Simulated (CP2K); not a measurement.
# OH (SMILES [OH]) at GFN1-xTB, part 2 of 2

CP2K 2026.2. The steps go on from the part before.

### 3 The singlet anion, same level

mol.inp

```
&GLOBAL
    PROJECT_NAME mol
    RUN_TYPE ENERGY
    PRINT_LEVEL MEDIUM
&END GLOBAL
&FORCE_EVAL
    METHOD Quickstep
    &DFT
        CHARGE -1
        MULTIPLICITY 1
        &QS
            METHOD XTB
            EPS_DEFAULT 1.0E-10
            &XTB
                GFN_TYPE 1
                CHECK_ATOMIC_CHARGES F
            &END XTB
        &END QS
        &POISSON
            PERIODIC NONE
            POISSON_SOLVER ANALYTIC
        &END POISSON
        &SCF
            SCF_GUESS ATOMIC
            EPS_SCF 1.0E-07
            MAX_SCF 50
            &OT ON
                MINIMIZER DIIS
                PRECONDITIONER FULL_ALL
            &END OT
            &OUTER_SCF
                EPS_SCF 1.0E-07
                MAX_SCF 5
            &END OUTER_SCF
        &END SCF
        &PRINT
            &MOMENTS
                PERIODIC F
                REFERENCE COM
                MAX_MOMENT 1
            &END MOMENTS
            &MO_CUBES
                NLUMO 3
                NHOMO -1
                WRITE_CUBE F
            &END MO_CUBES
            &HIRSHFELD OFF
            &END HIRSHFELD
        &END PRINT
    &END DFT
    &SUBSYS
        &CELL
            ABC [angstrom] 12.8 12.3 12.4
            PERIODIC NONE
        &END CELL
        &COORD
            UNIT bohr
            O      0.7858993    -0.2516170     0.4054407
            H     -0.7858993     0.2516170    -0.4054407
        &END COORD
        &TOPOLOGY
            &CENTER_COORDINATES
            &END CENTER_COORDINATES
        &END TOPOLOGY
    &END SUBSYS
&END FORCE_EVAL
```

On the command line:

```sh
$ OMP_NUM_THREADS=1 cp2k.psmp mol.inp > mol.out
```

The log of the run:

```text
CP2K| version string:                                       CP2K version 2026.2
 CP2K| Input file name                                                   mol.inp

 GLOBAL| Basis set file name                                           BASIS_SET
 GLOBAL| Potential file name                                           POTENTIAL
 GLOBAL| Coordinate file name                                      __STD_INPUT__
 GLOBAL| Method name                                                        CP2K
 GLOBAL| Project name                                                        mol
 GLOBAL| Run type                                                         ENERGY
 GLOBAL| FFT library                                                       FFTW3
 GLOBAL| Diagonalization library                                       ScaLAPACK
 GLOBAL| Global print level                                               MEDIUM
 GLOBAL| Total number of message passing processes                             1
 GLOBAL| Number of threads for this process                                    1
 GLOBAL| CPU model name                                                  UNKNOWN

 CELL| Volume [angstrom^3]:                                          1952.256000
 CELL| Vector a [angstrom]:      12.800     0.000     0.000   |a| =    12.800000
 CELL| Vector b [angstrom]:       0.000    12.300     0.000   |b| =    12.300000
 CELL| Vector c [angstrom]:       0.000     0.000    12.400   |c| =    12.400000
 CELL| Angle (b,c), alpha [degree]:                                    90.000000
 CELL| Angle (a,c), beta  [degree]:                                    90.000000
 CELL| Angle (a,b), gamma [degree]:                                    90.000000
 CELL| Numerically orthorhombic:                                             YES
 CELL| Periodicity                                                          NONE

 GENERATE|  Preliminary Number of Bonds generated:                             0
 GENERATE|  Achieved consistency in connectivity generation.

 xTB| Parameter file                                             xTB1_parameters
 xTB| Basis expansion STO-NG                                                   6
 xTB| Basis expansion STO-NG for Hydrogen                                      4
 xTB| Repulsive pair potential accuracy                               0.1000E-09
 xTB| Repulsive enhancement factor                                      0.000000
 xTB| Halogen interaction potential                                            T
 xTB| Halogen interaction potential cutoff radius                         20.000
 xTB| Nonbonded interactions                                                   F
 xTB| vdW potential type:                                              DFTD3(BJ)
 xTB| D3 Dispersion: Parameter                                         dftd3.dat
 xTB| Huckel constants ks kp kd                        1.850     2.250     2.000
 xTB| Huckel constants ksp k2sh                                  2.080     2.850
 xTB| Mataga-Nishimoto exponent                                            2.000
 xTB| Repulsion potential exponent                                         1.500
 xTB| Coordination number scaling kcn(s) kcn(p) kc     0.006    -0.003    -0.005
 xTB| Electronegativity scaling                                           -0.007
 xTB| Halogen potential scaling kxr kx2                          1.300     0.440
 xTB| SCC mixer:                                                       AUTO
 xTB| tblite accuracy:                                                 1.000E+00
 xTB| tblite SCC mixer damping:                                            0.400
 xTB| tblite SCC mixer iterations:                                           250
 xTB| tblite SCC mixer memory:                                               250
 xTB| tblite SCC mixer solver:                                         GVD
 xTB| tblite SCC mixer omega0:                                         1.000E-02
 xTB| tblite SCC mixer min weight:                                     1.000E+00
 xTB| tblite SCC mixer max weight:                                     1.000E+05
 xTB| tblite SCC mixer weight factor:                                  1.000E-02

 vdW POTENTIAL|                                                   Pair Potential
 vdW POTENTIAL|          DFT-D3 (Version 3.1)
 vdW POTENTIAL|          Potential Form: S. Grimme et al, JCP 132: 154104 (2010)
 vdW POTENTIAL|          BJ Damping: S. Grimme et al, JCC 32: 1456 (2011)
 vdW POTENTIAL|          Cutoff Radius [Bohr]:                             15.00
 vdW POTENTIAL|          s6 Scaling Factor:                               1.0000
 vdW POTENTIAL|          a1 Damping Factor:                               0.6300
 vdW POTENTIAL|          s8 Scaling Factor:                               2.4000
 vdW POTENTIAL|          a2 Damping Factor:                               5.0000
 vdW POTENTIAL|          Cutoff for CN calculation:                   0.1000E-05

 ATOMIC KIND INFORMATION

  1. Atomic kind: O                                     Number of atoms:       1

     Orbital Basis Set                                             Oxygen_STO-6G

       Number of orbital shell sets:                                           2
       Number of orbital shells:                                               2
       Number of primitive Cartesian functions:                               12
       Number of Cartesian basis functions:                                    4
       Number of spherical basis functions:                                    4
       Norm type:                                                              2

     AE Potential information for                                         Oxygen
       Gaussian exponent of the core charge distribution:               3.753049
       Electronic configuration (s p d ...):                       2   4   0   0

  2. Atomic kind: H                                     Number of atoms:       1

     Orbital Basis Set                                           Hydrogen_STO-4G

       Number of orbital shell sets:                                           2
       Number of orbital shells:                                               2
       Number of primitive Cartesian functions:                               16
       Number of Cartesian basis functions:                                    2
       Number of spherical basis functions:                                    2
       Norm type:                                                              2

     AE Potential information for                                       Hydrogen
       Gaussian exponent of the core charge distribution:              12.500000
       Electronic configuration (s p d ...):                       1   0   0   0

 MOLECULE KIND INFORMATION

 All atoms are their own molecule, skipping detailed information

 TOTAL NUMBERS AND MAXIMUM NUMBERS

  Total number of            - Atomic kinds:                                   2
                             - Atoms:                                          2
                             - Shell sets:                                     4
                             - Shells:                                         4
                             - Primitive Cartesian functions:                 28
                             - Cartesian basis functions:                      6
                             - Spherical basis functions:                      6

  Maximum angular momentum of the orbital basis functions:                     1

 MODULE QUICKSTEP: ATOMIC COORDINATES IN ANGSTROM

   Atom Kind Element         X             Y             Z       Z(eff)     Mass
      1    1 O     8      6.815880      6.016850      6.414550   6.0000  15.9994
      2    2 H     1      5.984120      6.283150      5.985450   1.0000   1.0079

 SCF PARAMETERS         Density guess:                                    ATOMIC
                        --------------------------------------------------------
                        max_scf:                                              50
                        max_scf_history:                                       0
                        max_diis:                                              4
                        --------------------------------------------------------
                        eps_scf:                                        1.00E-07
                        eps_scf_history:                                0.00E+00
                        eps_diis:                                       0.00E+00
                        eps_eigval:                                     1.00E-05
                        --------------------------------------------------------
                        level_shift [a.u.]:                             0.000000
                        --------------------------------------------------------
                        Outer loop SCF in use
                        No variables optimised in outer loop
                        eps_scf                                         1.00E-07
                        max_scf                                                5
                        No outer loop optimization
                        step_size                                       5.00E-01

 PW_GRID| Information for grid number                                          1
 PW_GRID| Cutoff [a.u.]                                                      1.0
 PW_GRID| spherical cutoff:                                                   NO
 PW_GRID|   Bounds   1             -6       5                Points:          12
 PW_GRID|   Bounds   2             -6       5                Points:          12
 PW_GRID|   Bounds   3             -6       5                Points:          12
 PW_GRID| Volume element (a.u.^3)   7.624         Volume (a.u.^3)     13174.4767
 PW_GRID| Grid span                                                    FULLSPACE

 POISSON| Solver                                                        ANALYTIC
 POISSON| Periodicity                                                       NONE

 Extrapolation method: initial_guess

 Number of electrons:                                                          8
 Number of occupied orbitals:                                                  4
 Number of molecular orbitals:                                                 4

 Number of orbital functions:                                                  6
 Number of independent orbital functions:                                      6

 SCF WAVEFUNCTION OPTIMIZATION

  ----------------------------------- OT ---------------------------------------
  Minimizer      : DIIS                : direct inversion
                                         in the iterative subspace
                                         using   7 DIIS vectors
                                         safer DIIS on
  Preconditioner : FULL_ALL            : diagonalization, state selective
  Precond_solver : DEFAULT
  stepsize       :    0.15000000                  energy_gap     :    0.08000000
  eps_taylor     :   0.10000E-15                  max_taylor     :             4
  ----------------------------------- OT ---------------------------------------

  Step     Update method      Time    Convergence         Total energy    Change
  ------------------------------------------------------------------------------
     1 OT DIIS     0.15E+00    0.0     0.21584569        -5.2784258897 -5.28E+00
     2 OT DIIS     0.15E+00    0.0     0.01399271        -5.3607538399 -8.23E-02
     3 OT DIIS     0.15E+00    0.0     0.00197930        -5.3610862966 -3.32E-04
     4 OT DIIS     0.15E+00    0.0     0.00030493        -5.3610946362 -8.34E-06
     5 OT DIIS     0.15E+00    0.0     0.00009200        -5.3610947802 -1.44E-07
     6 OT DIIS     0.15E+00    0.0     0.00005089        -5.3610947898 -9.57E-09
     7 OT SD       0.15E+00    0.0     0.00010001        -5.3610947777  1.21E-08
     8 OT DIIS     0.15E+00    0.0     0.00001370        -5.3610947937 -1.60E-08
     9 OT DIIS     0.15E+00    0.0     0.00000007        -5.3610947940 -3.21E-10

  *** SCF run converged in     9 steps ***

  Core Hamiltonian energy:                                     -5.71308946360417
  Repulsive potential energy:                                   0.01651455172556
  Electronic energy:                                            0.33529776937042
  DFTB3 3rd order energy:                                       0.00024017954945
  Dispersion energy:                                           -0.00005783104354
  Correction for halogen bonding:                               0.00000000000000

  Total energy:                                                -5.36109479400227

  outer SCF iter =    1 RMS gradient =   0.71E-07 energy =         -5.3610947940
  outer SCF loop converged in   1 iterations or    9 steps

 MULLIKEN POPULATION ANALYSIS

  # Atom   Element   Kind        Atomic population                    Net charge
       1     O          1                 7.121947                     -1.121947
       2     H          2                 0.878053                      0.121947
 # Total charge                           8.000000                     -1.000000

 TB_DIPOLE| Dipole type                                             non-periodic
 TB_DIPOLE| Ref. Point [Bohr]      12.78699391      11.40002288      12.07368584
 TB_DIPOLE| Moment [a.u.]          -0.28482863       0.09119200      -0.14694137
 TB_DIPOLE| Moment [Debye]         -0.72396210       0.23178691      -0.37348767
 TB_DIPOLE| Derivative [a.u.]       0.00000000       0.00000000       0.00000000

 -------------------------------------------------------------------------------
 ----                             MULTIGRID INFO                            ----
 -------------------------------------------------------------------------------
 total grid count     :           812              cutoff [a.u.]            1.00

 PW_GRID| Information for grid number                                          2
 PW_GRID| Cutoff [a.u.]                                                      1.0
 PW_GRID| spherical cutoff:                                                   NO
 PW_GRID|   Bounds   1             -6       5                Points:          12
 PW_GRID|   Bounds   2             -6       5                Points:          12
 PW_GRID|   Bounds   3             -6       5                Points:          12
 PW_GRID| Volume element (a.u.^3)   7.624         Volume (a.u.^3)     13174.4767
 PW_GRID| Grid span                                                    FULLSPACE

 POISSON| Solver                                                        ANALYTIC
 POISSON| Periodicity                                                       NONE

  Eigenvalues of the occupied subspace spin            1
 ---------------------------------------------
      -0.28717213     -0.11476494     -0.01941573     -0.01941573
 Fermi Energy [eV] :   -0.528329

 ENERGY| Total FORCE_EVAL ( QS ) energy [hartree]             -5.361094794002271

 MEMORY| Estimated peak process memory [MiB]                                 148

 -------------------------------------------------------------------------------
 ----                             MULTIGRID INFO                            ----
 -------------------------------------------------------------------------------
 total grid count     :          1355              cutoff [a.u.]            1.00

 -------------------------------------------------------------------------------
 -                                                                             -
 -                                T I M I N G                                  -
 -                                                                             -
 -------------------------------------------------------------------------------
 SUBROUTINE                       CALLS  ASD         SELF TIME        TOTAL TIME
                                MAXIMUM       AVERAGE  MAXIMUM  AVERAGE  MAXIMUM
 CP2K                                 1  1.0    0.005    0.005    0.156    0.156
 qs_init_subsys                       1  2.0    0.002    0.002    0.075    0.075
 qs_energies                          1  2.0    0.000    0.000    0.075    0.075
 scf_env_do_scf                       1  3.0    0.000    0.000    0.071    0.071
 qs_dispersion_pairpot_init           1  3.0    0.069    0.069    0.069    0.069
 scf_env_do_scf_inner_loop            9  4.0    0.001    0.001    0.066    0.066
 qs_scf_new_mos                       9  5.0    0.000    0.000    0.061    0.061
 qs_scf_loop_do_ot                    9  6.0    0.000    0.000    0.061    0.061
 ot_scf_mini                          9  7.0    0.000    0.000    0.058    0.058
 dbcsr_multiply_generic             214 10.1    0.004    0.004    0.057    0.057
 ot_mini                              9  8.0    0.000    0.000    0.039    0.039
 qs_ot_get_derivative                 9  9.0    0.000    0.000    0.031    0.031
 make_m2s                           428 11.1    0.002    0.002    0.023    0.023
 qs_ot_get_derivative_diag            8 10.0    0.000    0.000    0.022    0.022
 multiply_cannon                    214 11.1    0.011    0.011    0.017    0.017
 -------------------------------------------------------------------------------

 -------------------------------------------------------------------------------
```

Run time: 0.4 s. Hardware: 1 thread of Arm Neoverse V1, shared host.

### 4 Results

This closing draws on all 2 parts.

Level: GFN1-xTB.

| quantity | value |
| --- | --- |
| doublet OH: total energy | -5.06730 Eh |
| doublet OH: dipole moment (from atomic charges alone) | 1.75 D |
| doublet OH: HOMO energy (highest over α and β) | -15.48 eV |
| doublet OH: dispersion energy | -0.15 kJ/mol |
| singlet anion: total energy | -5.36109 Eh |
| singlet anion: HOMO energy | -0.53 eV |
| singlet anion: dispersion energy | -0.15 kJ/mol |
| vertical electron affinity (to the singlet anion) | 7.994 eV |

In words: At fixed nuclei the extra electron is bound by 7.99 eV (184 kcal/mol). A minimal valence basis can't be trusted even for the sign of an electron affinity. No empirical shift is applied, and without it xTB methods put this difference several eV too high. The dipole (doublet OH) comes from point charges on the atoms alone, without atomic dipoles, so it is partial.
